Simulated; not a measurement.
dihydrogen (H2), singlet, at the geometry of the source list; the program with WB97M-V/6-31G**.

Input for the program:
Input:
```yaml
crystal:
  periodic: [false, false, false]
  atoms:
    - {symbol: H, position_ang: [0.00000000, 0.00000000, 0.36858300]}
    - {symbol: H, position_ang: [0.00000000, 0.00000000, -0.36858300]}
basis:
  gaussian:
    orbitals: 6-31G__.json
hamiltonian:
  xc: {name: wB97M-V}
accuracy: high
```
The basis file holds 6-31G** in the JSON format of the Basis Set Exchange.

Question: Predict the main parts of the log of this run.

Answer: 
```
Functional definition: wB97M-V
132 factors; integrals over basis functions are off by at most 1.1e-8 eV
63 factors; integrals over basis functions are off by at most 8.7e-10 eV
mean field evaluation 1: about -31.5383 eV, gradient 2.3e0 eV
mean field evaluation 2: about -31.5487 eV, gradient 9.7e-2 eV
mean field evaluation 4: about -31.5491 eV, gradient 1.2e-1 eV
mean field evaluation 8: about -31.5491 eV, gradient 4.0e-8 eV
mean field -31.54912292 eV, -1.1594088826 hartree, gradient 1.9e-8 eV, S^2 0.000000; 0 other end points of the search recorded, 0 dependent functions left out
reference -31.54912454 eV, -1.1594089420 hartree; 1, 1 occupied and 9, 9 virtual orbitals, 132 factors
Total energy: -31.54912454 eV, -1.1594089420 hartree
```
